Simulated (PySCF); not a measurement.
1-chlorocyclopentene, C5H7Cl.
Numbering: `[Cl:1][C:2]1=[CH:3][CH2:4][CH2:5][CH2:6]1` (hydrogens: H7 on C3; H8, H9 on C4; H10, H11 on C5; H12, H13 on C6)

Level of theory: PBE0-D3(BJ)/def2-TZVP geometry optimisation, gas phase in PySCF.

Problem. List the bond lengths, angles and torsions at this level.

Solution. 
| bond | length (Å) | order |
| --- | --- | --- |
| Cl1–C2 | 1.718 | single |
| C2=C3 | 1.327 | double |
| C3–C4 | 1.499 | single |
| C4–C5 | 1.541 | single |
| C5–C6 | 1.536 | single |
| C2–C6 | 1.497 | single |
| C3–H7 | 1.082 | single |
| C4–H8, C4–H9 | 1.095 | single |
| C5–H10, C5–H11 | 1.091 | single |
| C6–H12, C6–H13 | 1.094 | single |

Bonds in one row agree within 0.01 Å and their mean is given. Orders are formal, as drawn. A selection of angles:
| angle | degrees |
| --- | --- |
| Cl1–C2–C3 | 125.9 |
| Cl1–C2–C6 | 120.4 |
| C3–C2–C6 | 113.7 |
| C2–C3–C4 | 110.6 |
| C2–C3–H7 | 125.0 |
| C4–C3–H7 | 124.4 |
| C3–C4–C5 | 103.4 |
| C3–C4–H8 | 110.3 |
| C3–C4–H9 | 112.8 |
| C5–C4–H8 | 111.9 |
| H8–C4–H9 | 106.4 |
| C4–C5–C6 | 105.8 |
| C4–C5–H10 | 112.8 |
| C4–C5–H11 | 109.0 |
| C6–C5–H10 | 112.7 |
| C6–C5–H11 | 109.0 |
| H10–C5–H11 | 107.4 |
| C5–C6–H12 | 112.7 |
| C2–C6–C5 | 102.0 |
| C2–C6–H12 | 109.8 |
| C2–C6–H13 | 112.4 |
| H12–C6–H13 | 106.9 |

Dihedral angles: Cl1–C2–C3–C4 177° (antiperiplanar); C2–C3–C4–C5 13° (synperiplanar); C3–C4–C5–C6 -21° (synperiplanar); C4–C5–C6–C2 20° (synperiplanar); Cl1–C2–C6–C5 170° (antiperiplanar). The mirror-image conformer, all signs reversed, is as good.

The 5-membered ring C2–C3–C4–C5–C6 has internal angles of 102.0° to 113.7°; it is puckered, 0.10 Å rms from its mean plane, widest ring torsion 21°. The C–C distances run from 1.327 Å (C2=C3, drawn double) to 1.541 Å (C4–C5, drawn single), a spread of 0.214 Å.

Point group: C1 (no symmetry element, even within 0.4 Å). Not checked by PBE0-D3(BJ)/def2-TZVP frequencies. The numbers are those of one conformer.

Run time: the PBE0-D3(BJ)/def2-TZVP geometry optimisation behind this (13 atoms in its input) took 7 min of wall time on one thread of Arm Neoverse N1, with a peak memory of 1.2 GiB. The host was shared, so the time is rough.
